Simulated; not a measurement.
System: chalcopyrite CdSnP₂. Method: PBE (plane waves, PAW).

Settings: plane-wave cutoff 520 eV, 8×8×8 k mesh, Fermi–Dirac smearing 0.01 eV, scalar-relativistic PAW data made under PBE.

Computed points:

```json
[
 {"V (Å³/atom)": "25.139", "E − E_lowest (meV/atom)": "8.08", "P (GPa)": "2.569"},
 {"V (Å³/atom)": "25.663", "E − E_lowest (meV/atom)": "1.95", "P (GPa)": "1.212"},
 {"V (Å³/atom)": "26.187", "E − E_lowest (meV/atom)": "0.00", "P (GPa)": "0.002"},
 {"V (Å³/atom)": "26.711", "E − E_lowest (meV/atom)": "1.79", "P (GPa)": "-1.078"},
 {"V (Å³/atom)": "27.234", "E − E_lowest (meV/atom)": "6.92", "P (GPa)": "-2.040"}
]
```

Problem. Estimate the bulk modulus from the pressures at 25.663 and 26.711 Å³/atom, and compare it with a fit to all energies.

Solution. B = −V dP/dV. Between V = 25.663 and 26.711 Å³/atom, dP/dV = (-1.078 − (1.212))/(26.711 − 25.663) = -2.19 GPa per Å³/atom; at the midpoint 26.187 Å³/atom this gives B ≈ 57.2 GPa. The third-order Birch–Murnaghan fit gives V0 = 26.188 Å³/atom, B0 = 57.1 GPa, B′ = 4.7, which lies within 1 % of that estimate.

Shape and atoms are relaxed at each volume.

Note: the relaxation could not lower the start's symmetry, so the cell can be a saddle point above a distorted one; the bulk modulus comes from volumes at which shape and atoms were relaxed.

Spin–orbit coupling is not included.

It cost roughly 28 core-minutes of CPU time.

The program is a quantum-chemistry and plane-wave code.
